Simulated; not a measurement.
Input (CCSD(T)/6-31G*):

Input:
```yaml
crystal:
  periodic: [false, false, false]
  atoms:
    - {symbol: C, position_ang: [-0.00000000, -0.00000000, -0.59802389]}
    - {symbol: N, position_ang: [0.00000000, 0.00000000, 0.53145448]}
    - {symbol: H, position_ang: [-0.00000000, -0.00000000, -1.67932452]}
    - {symbol: H, position_ang: [0.00000000, 0.00000000, 1.54728651]}
basis:
  gaussian:
    orbitals: 6-31G*
total_charge: 1
magnetization: {spin_polarized: false}
correlation: {method: ccsd_t, electrons: outside_noble_gas}
```

Output:

```
Functional definition: HF
integrals: 0.01 GiB planned
346 factors; integrals over basis functions are off by at most 4.1e-4 eV
mean field: 0.05 GiB planned
mean field evaluation 1: about -2531.7069 eV, gradient 4.0e1 eV
mean field evaluation 2: about -2531.7083 eV, gradient 4.0e1 eV
mean field evaluation 4: about -2534.9373 eV, gradient 3.6e0 eV
mean field evaluation 8: about -2534.9702 eV, gradient 1.6e-5 eV
mean field evaluation 16: about -2534.9675 eV, gradient 8.7e-2 eV
mean field -2534.97015202 eV, -93.1584348224 hartree, gradient 1.7e-6 eV, S^2 0.000000; 0 other end points of the search recorded, 0 dependent functions left out
2 core orbitals not correlated
reference -2534.97015202 eV, -93.1584348224 hartree; 5, 5 occupied and 27, 27 virtual orbitals, 346 factors
second order -7.47603274 eV of doubles, -0.00000000 eV of singles
coupled cluster: 0.05 GiB planned
cycle   1  -7.46582777 eV  change    1.0e-2 eV  update   7.6e-2
cycle   2  -7.71990799 eV  change   -2.5e-1 eV  update   2.4e-2
cycle   3  -7.80047192 eV  change   -8.1e-2 eV  update   1.3e-2
cycle   4  -7.80072982 eV  change   -2.6e-4 eV  update   3.2e-3
cycle   5  -7.80409263 eV  change   -3.4e-3 eV  update   1.1e-3
cycle   6  -7.80425093 eV  change   -1.6e-4 eV  update   2.0e-4
cycle   7  -7.80432348 eV  change   -7.3e-5 eV  update   3.2e-5
cycle   8  -7.80432882 eV  change   -5.3e-6 eV  update   7.0e-6
perturbative correction -0.29070242 eV, -0.0106831169 hartree
Total energy: -2543.06518327 eV, -93.4559217336 hartree
```

It need not be the lowest isomer of its formula.
